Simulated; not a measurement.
Input (B2PLYP/def2-TZVPD):

Input:
```yaml
crystal:
  periodic: [false, false, false]
  atoms:
    - {symbol: Si, position_ang: [-0.00000000, -0.00000000, -0.55379892]}
    - {symbol: O, position_ang: [0.00000000, 0.00000000, 0.96914810]}
basis:
  gaussian:
    orbitals: def2-TZVPD
hamiltonian:
  xc: {name: B2PLYP}
total_charge: 1
magnetization: {spin_polarized: true, initial_magnetization: 1}
correlation: {electrons: outside_noble_gas}
```

End of the output:

```
509 factors; integrals over basis functions are off by at most 1.4e-3 eV
mean field: 0.24 GiB planned
mean field evaluation 1: about -9883.6186 eV, gradient 7.8e1 eV
mean field evaluation 2: about -9883.7086 eV, gradient 7.8e1 eV
mean field evaluation 4: about -9901.4389 eV, gradient 3.0e1 eV
mean field evaluation 8: about -9907.1431 eV, gradient 2.2e0 eV
mean field evaluation 16: about -9907.2585 eV, gradient 1.7e-2 eV
mean field evaluation 32: about -9907.2668 eV, gradient 8.7e-1 eV
mean field evaluation 64: about -9907.2586 eV, gradient 5.9e-3 eV
mean field evaluation 96: about -9850.8478 eV, gradient 3.4e1 eV
mean field -9907.30922862 eV, -364.0868987364 hartree, gradient 2.5e-6 eV, S^2 0.798991; 5 other end points of the search recorded, 0 dependent functions left out
6 core orbitals not correlated
reference -9907.30933781 eV, -364.0869027492 hartree; 5, 4 occupied and 72, 73 virtual orbitals, 509 factors
second order -8.76446371 eV of doubles, -0.00000000 eV of singles
Total energy: -9909.67574302 eV, -364.1738665364 hartree
```
